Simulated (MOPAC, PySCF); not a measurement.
C$_{4}$H$_{6}$, SMILES `C=C=CC`, neutral singlet in the gas phase.

Cartesian coordinates (Å):
```xyz
10

C      2.0777     0.2355    -0.1983
C      0.8432    -0.1758    -0.2300
C     -0.3935    -0.5804    -0.2577
C     -1.5567     0.1658     0.3372
H      2.4882     0.8551    -0.9881
H      2.7415    -0.0289     0.6177
H     -0.6119    -1.5277    -0.7453
H     -2.2992     0.4003    -0.4302
H     -1.2311     1.0969     0.7988
H     -2.0582    -0.4407     1.0960
```
Charge 0, spin multiplicity 1.

All levels are single points at this geometry (B3LYP-D3(BJ)/def2-TZVP); Pople sets use spherical d functions. Orbital energies aren't observables, and empty levels follow the basis.

```
level                            HOMO (eV)  LUMO (eV)  gap (eV)  dipole (D)  vertical IE, Delta-SCF (eV)
-------------------------------  ---------  ---------  --------  ----------  ---------------------------
B3LYP-D3(BJ)/def2-TZVP in PySCF      -7.01       0.11      7.12        0.45                            –
PBE-D3(BJ)/def2-TZVP in PySCF        -6.06      -0.64      5.42        0.46                            –
B3LYP/6-31G* in PySCF                -6.71       0.73      7.44        0.41                         9.23
BP86/6-31G* in PySCF                 -5.85      -0.20      5.64        0.44                            –
M06-2X/6-31G* in PySCF               -8.20       1.86     10.06        0.37                            –
SVWN5/6-31G* in PySCF                -5.83      -0.28      5.56        0.45                         9.30
HF/6-31G* in PySCF                   -9.65       4.99     14.64        0.36                         8.12
AM1 in MOPAC                         -9.75       1.20     10.95        0.23                            –
PM6 in MOPAC                         -9.78       1.15     10.93        0.48                            –
```
